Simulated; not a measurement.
Reaction (formal hydrolysis of a C–C bond): `CC(F)(F)F` + H₂O → `OC(F)(F)F` + CH₄

Calculated with an electronic-structure code (gas phase, PBE0-D4/def2-TZVP geometries, no zero-point term in ΔE). CCSD(T)/CBS is the MP2 limit (def2-TZVPP, def2-QZVPP) plus CCSD(T) − MP2 in def2-TZVPP, frozen cores. This one scheme is used for every species. DFT in def2-TZVPP. Each species was taken in one conformer, which may not be the lowest.

```json
{"level": "r2SCAN-D4", "ΔE (kcal/mol)": "-0.3", "difference from CCSD(T)/CBS": "-3.5"}
{"level": "PBE0-D4", "ΔE (kcal/mol)": "0.5", "difference from CCSD(T)/CBS": "-2.7"}
{"level": "ωB97X-V", "ΔE (kcal/mol)": "0.5", "difference from CCSD(T)/CBS": "-2.7"}
{"level": "ωB97M-V", "ΔE (kcal/mol)": "0.7", "difference from CCSD(T)/CBS": "-2.5"}
{"level": "revPBE", "ΔE (kcal/mol)": "0.4", "difference from CCSD(T)/CBS": "-2.8"}
{"level": "LC-ωPBE", "ΔE (kcal/mol)": "0.6", "difference from CCSD(T)/CBS": "-2.6"}
{"level": "MP2/def2-SVP", "ΔE (kcal/mol)": "-4.4", "difference from CCSD(T)/CBS": "-7.6"}
{"level": "MP2/def2-TZVPP", "ΔE (kcal/mol)": "2.0", "difference from CCSD(T)/CBS": "-1.2"}
{"level": "SCS-MP2/def2-TZVPP", "ΔE (kcal/mol)": "1.7", "difference from CCSD(T)/CBS": "-1.5"}
{"level": "SCS-MP2/def2-QZVPP", "ΔE (kcal/mol)": "2.9", "difference from CCSD(T)/CBS": "-0.3"}
{"level": "CCSD(T)/CBS", "ΔE (kcal/mol)": "3.2", "difference from CCSD(T)/CBS": "0"}
```

Largest T1 diagnostic among the species: 0.011.

In def2-TZVPP, CCSD(T) changes the Hartree–Fock value by +2.9 kcal/mol (the triples alone add +0.1 kcal/mol) and MP2 changes it by +3.5 kcal/mol. At CCSD(T), def2-SVP lies −7.7 kcal/mol from the extrapolated value and def2-TZVPP −1.9 kcal/mol. Leaving LDA and LC-ωPBE aside and taking each functional with its dispersion term where it has one, the values, not all of them listed here, spread over 1.9 kcal/mol, from B97M-V to BLYP-D4. LDA lies −0.8 kcal/mol from PBE without D4.

CCSD(T)/CBS has its own doubt, a few kJ/mol and more with outer-core shells, so smaller differences from it don't rank the levels.

Wall times of runs on species here (3 to 8 atoms): BLYP-D4/def2-TZVPP single point (4 runs), 0.2 s to 2.4 min each; CCSD(T)/def2-SVP single point (4 runs), 0.15 to 2.5 s each; wB97X-V/def2-TZVPP single point (4 runs), 0.5 to 4.1 s each; CCSD(T)/def2-QZVPP single point (2 runs), 1.4 to 4.8 s each; MP2/def2-QZVPP single point (2 runs), 11 s each; PBE0-D4/def2-TZVP vibrational analysis (4 runs), 0.8 to 60 s each. They ran on 2 threads (processor not recorded). The program was a development build.
